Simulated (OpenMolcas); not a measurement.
# the pair P2H3···H at 6 levels

Wanted: a comparison of 6 runs (HF/STO-3G, UHF/STO-3G, B2PLYP/STO-3G, PBE0/STO-3G, UPBE/STO-3G, CISD/STO-3G) of the pair P2H3···H. 

The calculation is run with OpenMolcas 26.06.

2 further runs of the same task are left out: 1 for a known fault of the program, 1 set aside as unsound or not needed.

## 1. The molecule

P2H4: 6 atoms, total charge 0, spin state singlet. The P2–H6 distance was set to 2.095 Å, away from the relaxed value.

Bond lengths: P1–P2 2.153 Å, P1–H3 1.396 Å, P1–H4 1.395 Å, P2–H5 1.396 Å. Angles: P1–P2–H5 94.0°, P2–P1–H3 93.7°, P2–P1–H4 93.8°, H3–P1–H4 92.1°. A long bond or contact: P2–H6 2.095 Å.

## 2. The energy at HF/STO-3G (run 1)

Contents of mol.xyz:

```xyz
6

P     -0.361376    -0.863035    -0.936274
P      0.205314    -0.515095     1.111956
H     -1.716296    -0.623855    -0.697184
H     -0.519996    -2.237705    -0.756844
H      1.560994    -0.750285     0.878676
H      0.440080     1.549300     0.844850
```

Contents of test.inp:

```
>>> EXPORT MOLCAS_PRINT=2

&GATEWAY
 BasLib
 $CurrDir
 Coord
 mol.xyz
 Basis
 STO-3G
 Group
 NoSym

&SEWARD

&SCF
 Thresholds
 1e-10 1e-07 1e-07 1e-05
 PrOrbitals
 1 1
```

The basis set STO-3G is read from a file made from the Basis Set Exchange's data (not shown).

Launch:

```sh
$ export MOLCAS_MEM=1860
$ pymolcas test.inp > test.log
```

The log of the run:

```text
--- Start Module: gateway ---
[...]
--- Stop Module: gateway /rc=_RC_ALL_IS_WELL_ ---
--- Start Module: seward ---
[...]
      Basis functions           22
--- Stop Module: seward /rc=_RC_ALL_IS_WELL_ ---
--- Start Module: scf ---
[...]
       Convergence after  12 Iterations
[...]
::    Total SCF energy                               -676.0027041948
[...]
      Total spin, S                                     0.0000000000
[...]
      Total electronic charge=   34.000000
      Total            charge=   -0.000000
[...]
      Dipole Moment (debye):
      Origin of the operator (angstrom)=   -0.0769   -0.6785    0.0866
                   X= -8.5430E-02               Y= -1.0255E+00               Z= -3.2404E-02           Total=  1.0296E+00
      Quadrupole Moment (debye*angstrom):
[...]
--- Stop Module: scf /rc=_RC_ALL_IS_WELL_ ---
[...]
```

Run time: 1.6 s. Hardware: 1 thread of Arm Neoverse V1, shared host; peak memory 0.37 GiB.

## 3. A single-point energy at UHF/STO-3G (run 2)

mol.xyz is that of step 2.

Contents of test.inp:

```
* H4P2 Hartree-Fock
>>> EXPORT MOLCAS_PRINT=2

&gateway
  baslib=$CurrDir
  coord=mol.xyz
  basis=STO-3G
  group=NoSym

&seward

&scf
  uhf
  thresholds=1e-10 1e-07 1e-07 1e-05
  scramble=0.25
  prorbitals=1 1
```

The basis set STO-3G is read from a file made from the Basis Set Exchange's data (not shown).

Launch:

```sh
$ export MOLCAS_MEM=1860
$ pymolcas test.inp > test.log
```

The log of the run:

```text
--- Start Module: gateway ---
[...]
--- Stop Module: gateway /rc=_RC_ALL_IS_WELL_ ---
--- Start Module: seward ---
[...]
      Basis functions           22
--- Stop Module: seward /rc=_RC_ALL_IS_WELL_ ---
--- Start Module: scf ---
[...]
       Convergence after  28 Iterations
[...]
::    Total SCF energy                               -676.0302145128
[...]
      Total spin, S                                     0.4411695468
[...]
      Total electronic charge=   34.000000
      Total            charge=   -0.000000
[...]
      Dipole Moment (debye):
      Origin of the operator (angstrom)=   -0.0769   -0.6785    0.0866
                   X=  9.2045E-04               Y= -6.0726E-01               Z=  5.7415E-02           Total=  6.0997E-01
      Quadrupole Moment (debye*angstrom):
[...]
--- Stop Module: scf /rc=_RC_ALL_IS_WELL_ ---
[...]
```

Run time: 2 s. Hardware: 1 thread of Arm Neoverse V1, shared host; peak memory 0.37 GiB.

Runs 3 to 5 aren't shown in full; the table further down has their settings and results.

## 4. A single-point energy at CISD/STO-3G (run 6)

mol.xyz is that of step 3.

Contents of test.input:

```
&GATEWAY
  BasLib=$CurrDir
  Coord=mol.xyz
  Basis=STO-3G
  Group=NoSym

&SEWARD

&SCF
  Thresholds=1e-10 1e-07 1e-07 1e-05
  PrOrbitals=1 1

&MOTRA
  Frozen=10

&GUGA
  Electrons=14
  Spin=1
  Inactive=7
  Active=0
  CIAll=1

&CPF
  SDCI
```

The basis set STO-3G is read from a file made from the Basis Set Exchange's data (not shown).

Launch:

```sh
$ export MOLCAS_MEM=1860
$ pymolcas test.input > test.log
```

The log of the run:

```text
--- Start Module: gateway ---
[...]
--- Stop Module: gateway /rc=_RC_ALL_IS_WELL_ ---
[...]
      Basis functions           22
[...]
       Convergence after  12 Iterations
[...]
::    Total SCF energy                               -676.0027041948
[...]
      Total spin, S                                     0.0000000000
[...]
      *** WARNING: Default frozen orbitals is overwritten by user input.
      *** Default values:  10
[...]
--- Start Module: guga ---
[...]
--- Stop Module: guga /rc=_RC_ALL_IS_WELL_ ---
--- Start Module: cpf ---
[...]
      Active orbitals                            0       0
[...]
      Spin quantum number                      0.0
[...]
     FINAL CI ENERGY          -676.14040696
     FINAL CORRELATION ENERGY   -0.13770276  REFERENCE ENERGY    -676.00270419
[...]
     REL. CI ENERGY           -676.14040696
[...]
      Total electronic charge=   34.000000
      Total            charge=   -0.000000
[...]
      Dipole Moment (debye):
      Origin of the operator (angstrom)=   -0.0769   -0.6785    0.0866
                   X= -4.2425E-02               Y= -6.9577E-01               Z= -3.4216E-02           Total=  6.9790E-01
      Quadrupole Moment (debye*angstrom):
[...]
--- Stop Module: cpf /rc=_RC_ALL_IS_WELL_ ---
[...]
```

It took 1.7 s on 1 thread of Arm Neoverse V1, shared host; peak memory 0.37 GiB.

## 5. Overview of the runs

```
run          level  scramble  frozen core orbitals  energy (Eh)  dipole moment (D) of the reference  HOMO energy (eV)  LUMO energy (eV)  wall time
  1      HF/STO-3G         –                     –  -676.002704                                1.03             -6.40              6.10      1.6 s
  2     UHF/STO-3G      0.25                     –  -676.030215                                0.61             -6.49              7.07        2 s
  3  B2PLYP/STO-3G         –                    10  -676.932556                                0.97             -4.74              3.50      4.8 s
  4    PBE0/STO-3G         –                     –  -677.004153                                0.91             -3.73              2.06      5.1 s
  5    UPBE/STO-3G      0.25                     –  -676.914623                                0.96             -2.55              1.08      8.7 s
  6    CISD/STO-3G         –                    10  -676.140407                                1.03             -6.40              6.10      1.7 s
```

## 6. What came out

```
                                           quantity          value
                                run 6: total energy  -676.14041 Eh
          run 6: dipole moment (mean-field density)         1.03 D
         run 6: HOMO energy (Hartree–Fock orbitals)       -6.40 eV
         run 6: LUMO energy (Hartree–Fock orbitals)        6.10 eV
       run 6: HOMO–LUMO gap (Hartree–Fock orbitals)       12.51 eV
run 6: correlation energy (10 core orbitals frozen)     -137.7 mEh
```

Over runs 1, 2, 3, 4, 5 the dipole moment (its size) runs from 0.61 D (UHF/STO-3G) to 1.03 D (HF/STO-3G). Over runs 1, 2, 3, 4, 5 the HOMO–LUMO gap runs from 3.62 eV (UPBE/STO-3G) to 13.56 eV (UHF/STO-3G). For B2PLYP the log adds the whole second-order term; the table takes 0.27 of it, as the functional is defined. Totals of different functionals can't be ranked against each other. In runs 1, 2, 3, 4, 5, 6 the basis is minimal, so the values are rough. Spin contamination of the reference: run 2 ⟨S²⟩ = 0.64. Where it is this large, the reference is a mixture of spin states, and values that rest on it are in doubt. All runs together took 24 s, the longest 8.7 s.
